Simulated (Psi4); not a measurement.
**CH2O (SMILES [CH2][O]): UMP2/pcseg-3 (density fitting, density fitting for correlation, sweep point 4)**

Aim: the vertical ionisation energy of CH2O at UMP2/pcseg-3 (density fitting, density fitting for correlation, sweep point 4), from 2 runs. The job is set up through a Python script.

Program for the calculation: Psi4 1.11.

## Step 1: Starting point

The species is CH2O (4 atoms), meant as a triplet with charge 0. As SMILES, `[CH2][O]`. The coordinates come from a GFN2-xTB relaxation.

Bond lengths: C1–O2 1.274 Å, C1–H3 1.103 Å, C1–H4 1.103 Å. Angles: O2–C1–H3 116.8°, O2–C1–H4 116.8°, H3–C1–H4 107.0°.

## Step 2: The energy at UMP2/pcseg-3 (density fitting, density fitting for correlation, sweep point 4)

ch2o.py

```python
import psi4

psi4.set_memory(1600000000)
psi4.set_num_threads(1)
psi4.set_output_file('output.dat', False)

molecule = psi4.geometry("""
0 3
C      0.053560    -0.032980    -0.216490
O      0.971140     0.673500     0.315200
H     -0.951980     0.417180    -0.270270
H     -0.072720    -1.057700     0.171560
symmetry c1
""")

psi4.set_options({
    'basis': 'pcseg-3',
    'reference': 'uhf',
    'puream': True,
    'scf_type': 'df',
    'num_frozen_docc': 2,
    'maxiter': 150,
})

energy_value = psi4.energy("mp2", molecule=molecule)
print('E =', round(energy_value, 9))
for k, v in sorted(psi4.core.scalar_variables().items()):
    print(f'{k:45s} {v:18.10f}')
```

Started as:

```bash
$ python ch2o.py
```

output.dat:

```text
[...]
  Running in c1 symmetry.
[...]
  Nuclear repulsion =   30.166843978305476
[...]
  Multiplicity = 3
[...]
  Nalpha       = 9
  Nbeta        = 7
[...]
    Number of basis functions: 186
[...]
   @DF-UHF iter   1:  -113.74627651181144   -7.51567e-01   1.61631e-03 ADIIS/DIIS
[...]
   @DF-UHF iter  14:  -113.84433433887108   -1.60014e-11   5.22391e-09 DIIS
[...]
   @S^2 Observed:                2.018775428E+00
[...]
    Orbital Energies [Eh]
    ---------------------
    Alpha Occupied:
       1A    -20.663091     2A    -11.289331     3A     -1.482047
       4A     -0.919492     5A     -0.752770     6A     -0.698754
       7A     -0.662953     8A     -0.529307     9A     -0.361130
    Alpha Virtual:
      10A      0.076362    11A      0.105492    12A      0.116938
      13A      0.129059    14A      0.154224    15A      0.245099
      16A      0.275261    17A      0.286456    18A      0.291227
      19A      0.352280    20A      0.356445    21A      0.403857
      22A      0.483755    23A      0.491094    24A      0.559839
      25A      0.595044    26A      0.610081    27A      0.643207
[...]
  @DF-UHF Final Energy:  -113.84433433887108
   => Energetics <=
    Nuclear Repulsion Energy =             30.1668439783054758
    One-Electron Energy =                -214.8805678740142469
    Two-Electron Energy =                  70.8693895568376888
    Total Energy =                       -113.8443343388710787
  UHF NO Occupations:
  HONO-2 :    7  A 1.9959304
  HONO-1 :    8  A 1.0000000
[...]
 Multipole Moments:
 ------------------------------------------------------------------------------------
     Multipole            Electronic (a.u.)      Nuclear  (a.u.)        Total (a.u.)
 ------------------------------------------------------------------------------------
 L = 1.  Multiply by 2.5417464519 to convert [e a0] to [Debye]
 Dipole X            :          1.4321740           -1.9044757           -0.4723017
 Dipole Y            :          0.9442845           -1.2067611           -0.2624766
 Dipole Z            :          0.3018578           -0.2378567            0.0640010
 Magnitude           :                                                    0.5441130
[...]
```

On the terminal:

```text
E = -114.205219869
CURRENT CORRELATION ENERGY                         -0.3608855305
CURRENT ENERGY                                   -114.2052198694
CURRENT REFERENCE ENERGY                         -113.8443343389
CUSTOM SCS-MP2 CORRELATION ENERGY                  -0.3599602836
CUSTOM SCS-MP2 TOTAL ENERGY                      -114.2042946225
DD SOLVATION ENERGY                                 0.0000000000
HF KINETIC ENERGY                                 113.9085915355
HF POTENTIAL ENERGY                              -227.7529258744
HF TOTAL ENERGY                                  -113.8443343389
HF VIRIAL RATIO                                     1.9994358881
MP2 CORRELATION ENERGY                             -0.3608855305
MP2 DOUBLES ENERGY                                 -0.3608855305
MP2 OPPOSITE-SPIN CORRELATION ENERGY               -0.2765366617
MP2 SAME-SPIN CORRELATION ENERGY                   -0.0843488689
MP2 SINGLES ENERGY                                 -0.0000000000
MP2 TOTAL ENERGY                                 -114.2052198694
NUCLEAR REPULSION ENERGY                           30.1668439783
ONE-ELECTRON ENERGY                              -214.8805678740
PCM POLARIZATION ENERGY                             0.0000000000
PE ENERGY                                           0.0000000000
SCF ITERATION ENERGY                             -113.8443343389
SCF ITERATIONS                                     14.0000000000
SCF TOTAL ENERGY                                 -113.8443343389
SCS-MP2 CORRELATION ENERGY                         -0.3599602836
SCS-MP2 TOTAL ENERGY                             -114.2042946225
TWO-ELECTRON ENERGY                                70.8693895568
```

It took 5.1 s on 1 thread of Intel Xeon Platinum 8488C (Sapphire Rapids), shared host; peak memory 0.34 GiB.

## Step 3: The doublet cation, same level

calc.py

```python
import psi4

psi4.set_memory(1600000000)
psi4.set_num_threads(1)
psi4.core.set_output_file('run.log', False)

m = psi4.geometry("""
1 2
C      0.053560    -0.032980    -0.216490
O      0.971140     0.673500     0.315200
H     -0.951980     0.417180    -0.270270
H     -0.072720    -1.057700     0.171560
symmetry c1
""")

psi4.set_options({
    'reference': 'uhf',
    'puream': True,
    'scf_type': 'df',
    'num_frozen_docc': 2,
    'maxiter': 150,
})

energy_value, wavefunction = psi4.energy('mp2/pcseg-3', molecule=m, return_wfn=True)
print(f'total energy {energy_value:.8f} hartree = {energy_value * 27.211386:.5f} eV')
```

Started as:

```bash
$ python calc.py
```

run.log:

```text
[...]
  Running in c1 symmetry.
[...]
  Nuclear repulsion =   30.166843978305476
[...]
  Multiplicity = 2
[...]
  Nalpha       = 8
  Nbeta        = 7
[...]
    Number of basis functions: 186
[...]
   @DF-UHF iter   1:  -113.41708170488950   -4.22373e-01   1.77345e-03 DIIS/ADIIS
[...]
   @DF-UHF iter  18:  -113.53763706117736   -1.32161e-11   3.17678e-09 DIIS
[...]
   @S^2 Observed:                8.435275225E-01
[...]
    Orbital Energies [Eh]
    ---------------------
    Alpha Occupied:
       1A    -21.065455     2A    -11.700474     3A     -1.849317
       4A     -1.239047     5A     -1.114750     6A     -1.045362
       7A     -0.984969     8A     -0.879449
    Alpha Virtual:
       9A     -0.248944    10A     -0.114629    11A     -0.079059
      12A     -0.071750    13A     -0.044277    14A     -0.023081
      15A      0.042170    16A      0.067555    17A      0.070694
      18A      0.084115    19A      0.117056    20A      0.119921
      21A      0.153096    22A      0.241107    23A      0.256645
      24A      0.305952    25A      0.335145    26A      0.368118
[...]
  @DF-UHF Final Energy:  -113.53763706117736
   => Energetics <=
    Nuclear Repulsion Energy =             30.1668439783054758
    One-Electron Energy =                -209.0794782796078835
    Two-Electron Energy =                  65.3749972401250403
    Total Energy =                       -113.5376370611773638
  UHF NO Occupations:
  HONO-2 :    6  A 1.9966426
  HONO-1 :    7  A 1.9596169
[...]
 Multipole Moments:
 ------------------------------------------------------------------------------------
     Multipole            Electronic (a.u.)      Nuclear  (a.u.)        Total (a.u.)
 ------------------------------------------------------------------------------------
 L = 1.  Multiply by 2.5417464519 to convert [e a0] to [Debye]
 Dipole X            :          0.8429694           -1.9044757           -1.0615063
 Dipole Y            :          0.4650527           -1.2067611           -0.7417085
 Dipole Z            :         -0.1250510           -0.2378567           -0.3629077
 Magnitude           :                                                    1.3448528
[...]
```

On the terminal:

```text
total energy -113.88860787 hartree = -3099.06687 eV
```

It took 5.4 s on 1 thread of Intel Xeon Platinum 8488C (Sapphire Rapids), shared host; peak memory 0.34 GiB.

## Step 4: Results

At UMP2/pcseg-3 (density fitting, density fitting for correlation, sweep point 4), 2 core orbitals frozen:

| quantity | value |
| --- | --- |
| triplet CH2O: total energy | -114.20522 Eh |
| triplet CH2O: HOMO energy (Hartree–Fock orbitals) (highest over α and β) | -9.83 eV |
| triplet CH2O: LUMO energy (Hartree–Fock orbitals) (lowest over α and β) | 1.65 eV |
| triplet CH2O: correlation energy (2 core orbitals frozen) | -360.9 mEh |
| triplet CH2O: ⟨S²⟩ of the reference determinant | 2.019 |
| doublet cation: total energy | -113.88861 Eh |
| doublet cation: HOMO energy (Hartree–Fock orbitals) (highest over α and β) | -23.91 eV |
| doublet cation: LUMO energy (Hartree–Fock orbitals) (lowest over α and β) | -7.04 eV |
| doublet cation: correlation energy (2 core orbitals frozen) | -351.0 mEh |
| doublet cation: ⟨S²⟩ of the reference determinant | 0.844 |
| vertical ionisation energy (to the doublet cation) | 8.615 eV |

**Reading.** The vertical ionisation energy comes to 8.62 eV (831 kJ/mol).
